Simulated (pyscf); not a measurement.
Structures and frequencies: ωB97X-D3(BJ)/def2-SVP in PySCF.

Q: For the elementary gas-phase step H₃Si–GaH–AsH₂ (SMILES [SiH3][GaH][AsH2]) → H₃Si–Ga=AsH (SMILES [SiH3][Ga]=[AsH]) + H₂ (SMILES [H][H]) (singlet surface; Ga–H, As–H broken, H–H formed), what barrier and reaction energy does ωB97M-D3(BJ)/def2-TZVP give, measured from the reactant's lowest minimum found?

A: ΔE‡ = 2.20 eV, ΔE = +1.08 eV. Zero-point energy shifts the barrier by -0.06 eV. It is an elimination, with an imaginary mode of 1444i cm⁻¹. At the saddle there is also a short Ga–H contact that neither side keeps. H₃Si–Ga=AsH lies 0.76 eV over its isomer H₃Si–AsH–Ga [singlet] (electronic energy, ωB97M-D3(BJ)/def2-TZVP). One saddle was located; it need not be the lowest between these sides. Elements up to Kr have no core potential and no relativistic terms here.
